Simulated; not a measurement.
Geometry optimisation, RKS r2SCANh-D4/STO-3G.

Input:

```yaml
crystal:
  periodic: [false, false, false]
  atoms:
    - { symbol: C, position_ang: [0.0627, 0.2422, -2.0032] }
    - { symbol: Cl, position_ang: [-1.6573, -0.1463, -1.7898] }
    - { symbol: H, position_ang: [0.3088, 0.1251, -3.0541] }
    - { symbol: H, position_ang: [0.6424, -0.4355, -1.3844] }
    - { symbol: H, position_ang: [0.2183, 1.2694, -1.6857] }
    - { symbol: O, position_ang: [-0.2456, -0.2106, 2.8734] }
    - { symbol: C, position_ang: [0.0268, -0.0759, 1.5898] }
    - { symbol: O, position_ang: [0.9665, -0.5521, 1.0255] }
    - { symbol: H, position_ang: [0.42, -0.7636, 3.3178] }
    - { symbol: H, position_ang: [-0.7426, 0.5474, 1.1107] }
basis:
  gaussian: { orbitals: STO-3G }
hamiltonian:
  xc: r2scanh
  dispersion: d4
relax:
  f_tol: 0.02
  max_steps: 40
```

Launched with:

```bash
$ dft run input.yaml --threads 1 --pin off --max-ram 2048MiB --backend cpu --events-out ev --progress --plain --runs-dir out
```

Q: Where does it end, and by what steps?

A: It converged. Limits of this set-up: minimal basis. After 23 steps the energy has fallen by 0.638 eV; H3 moved furthest, 0.79 Å.

```tsv
step	energy less start (eV)	largest force component (eV/Å)	accepted
0	0.0000	4.546	yes
1	-0.4837	1.394	yes
2	-0.5441	0.633	yes
3	-0.5659	0.512	yes
4	-0.6034	0.334	yes
5	-0.6165	0.163	yes
6	-0.6247	0.133	yes
7	-0.6278	0.098	yes
8	-0.6290	0.110	yes
9	-0.6153	1.075	no
10	-0.6310	0.103	yes
11	-0.6320	0.157	yes
12	-0.6229	0.650	no
13	-0.6347	0.041	yes
14	-0.6356	0.120	yes
15	-0.6361	0.126	yes
16	-0.6368	0.143	yes
17	-0.6373	0.055	yes
18	-0.6363	0.164	no
19	-0.6376	0.022	yes
20	-0.6377	0.034	yes
21	-0.6378	0.037	yes
22	-0.6379	0.023	yes
23	-0.6379	0.006	yes
```

```xyz
10
Properties=species:S:1:pos:R:3
C 0.118 0.300 -1.897
Cl -1.705 0.442 -1.756
H 0.337 -0.520 -2.594
H 0.523 0.093 -0.880
H 0.497 1.251 -2.297
O -0.199 -0.452 2.874
C -0.132 -0.231 1.492
O 0.939 -0.232 0.846
H 0.786 -0.590 3.117
H -1.164 -0.062 1.095
```

Whether the end is a true minimum wasn't checked by a vibrational analysis.

The run took 77 s on 1 thread of Arm Neoverse V1, with other jobs on the host, peak memory 0.14 GiB.
